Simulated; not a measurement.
# RPA@PBE/STO-3G run of SO2 (SMILES O=S=O)

Aim: the energy change on altering one bond length of SO2 at RPA@PBE/STO-3G, from 2 runs. 

The results are computed with an electronic-structure code.

**1. The system as given**

SO2 has 3 atoms, charge 0, and is taken as a singlet. SMILES: `O=S=O`. The shape is that of a GFN2-xTB optimisation.

Bond lengths: O1–S2 1.434 Å, S2–O3 1.434 Å. Angles: O1–S2–O3 116.4°.

**2. The energy at RPA@PBE/STO-3G**

Input file job.yaml:

```yaml
basis:
  gaussian:
    orbitals: STO-3G
crystal:
  periodic: [false, false, false]
  atoms:
    - symbol: O
      position_ang: [-0.970250, 0.629650, -0.459050]
    - symbol: S
      position_ang: [0.280030, 0.371410, 0.194090]
    - symbol: O
      position_ang: [0.690220, -1.001060, 0.264960]
hamiltonian:
  xc: {name: PBE}
accuracy: high
correlation:
  method: rpa
  frozen_orbitals: {O: 1, S: 5}
```

Launch:

```bash
$ dft run job.yaml --threads 1 --pin off --max-ram 2610MiB --events-out events.jsonl --progress --plain --runs-dir runs
```

Log:

```text
Warning: RAYON_NUM_THREADS=1 ignored (pool sized by the plan → 1); use --threads N
Functional definition: PBE
  name "PBE"
  parameter kappa = 0.804
  parameter beta = 0.06672455060314922
  exchange = pbe_x(kappa = kappa, mu = beta*pi^2/3)
  correlation = pbe_c(beta = beta)
336 factors; integrals over basis functions are off by at most 2.4e-8 eV
mean field evaluation 1: about -14731.2210 eV, gradient 4.5e1 eV
mean field evaluation 2: about -14731.2042 eV, gradient 4.5e1 eV
mean field evaluation 4: about -14738.3570 eV, gradient 2.1e0 eV
mean field evaluation 8: about -14738.3705 eV, gradient 2.6e-2 eV
mean field evaluation 16: about -14738.3705 eV, gradient 3.6e-7 eV
mean field -14738.37053679 eV, -541.6251272007 hartree, gradient 1.2e-8 eV, S^2 0.000000; 0 other end points of the search recorded, 0 dependent functions left out
7 core orbitals not correlated: weight in the atoms' cores, before any rotation towards them, 1.000 or more for the frozen orbitals, at most 0.000 for the correlated occupied ones
reference -14709.72625201 eV, -540.5724691509 hartree; 9, 9 occupied and 3, 3 virtual orbitals, 336 factors
Total energy: -14718.12837453 eV, -540.8812414583 hartree
```

Run time: 1.1 s. Hardware: 1 thread of AMD EPYC 7R43 (Zen 3), shared host; peak memory 0.11 GiB.

**3. The distorted shape**

Input file in.yaml:

```yaml
basis:
  gaussian:
    orbitals: STO-3G
crystal:
  periodic: [false, false, false]
  atoms:
    - {symbol: O, position_ang: [-1.072809, 0.972806, -0.476769]}
    - {symbol: S, position_ang: [0.177471, 0.714566, 0.176371]}
    - {symbol: O, position_ang: [0.690220, -1.001060, 0.264960]}
correlation:
  method: rpa
  frozen_orbitals: {O: 1, S: 5}
total_charge: 0
accuracy: high
hamiltonian:
  xc: {name: PBE}
```

Launch:

```bash
$ dft run in.yaml --threads 1 --pin off --max-ram 2610MiB --events-out events.jsonl --progress --plain --runs-dir runs
```

Log, shortened:

```text
Warning: RAYON_NUM_THREADS=1 ignored (pool sized by the plan → 1); use --threads N
Functional definition: PBE
  name "PBE"
[...]
335 factors; integrals over basis functions are off by at most 2.1e-8 eV
[...]
mean field -14739.17289696 eV, -541.6546133931 hartree, gradient 6.2e-9 eV, S^2 0.000000; 2 other end points of the search recorded, 0 dependent functions left out; unrestricted orbitals would lower it
[...]
unrestricted determinant -14714.17267783 eV, -540.7358722858 hartree, S^2 1.1821
7 core orbitals not correlated: weight in the atoms' cores, before any rotation towards them, 1.000 or more for the frozen orbitals, at most 0.000 for the correlated occupied ones
reference -14708.75613920 eV, -540.5368181627 hartree; 9, 9 occupied and 3, 3 virtual orbitals, 335 factors
Total energy: -14719.41738851 eV, -540.9286118485 hartree
```

Run time: 1.7 s. Hardware: 1 thread of AMD EPYC 7R43 (Zen 3), shared host; peak memory 0.1 GiB.

**4. What came out**

At RPA@PBE/STO-3G, 7 core orbitals frozen:

```
                                                         quantity          value
                                        first shape: total energy  -540.88124 Eh
                    first shape: RPA correlation energy (valence)     -308.8 mEh
                                    distorted shape: total energy  -540.92861 Eh
                distorted shape: RPA correlation energy (valence)     -391.8 mEh
energy change with the S2–O3 bond stretched from 1.434 to 1.793 Å      -1.289 eV
```

**Reading.** With the S2–O3 bond stretched from 1.434 to 1.793 Å the energy falls by 1.29 eV (30 kcal/mol). The first shape isn't relaxed at this level, so the change isn't measured from a minimum. The minimal basis adds a large error of its own. The restricted solution (distorted shape) is unstable to spin breaking: an unrestricted one lies lower.
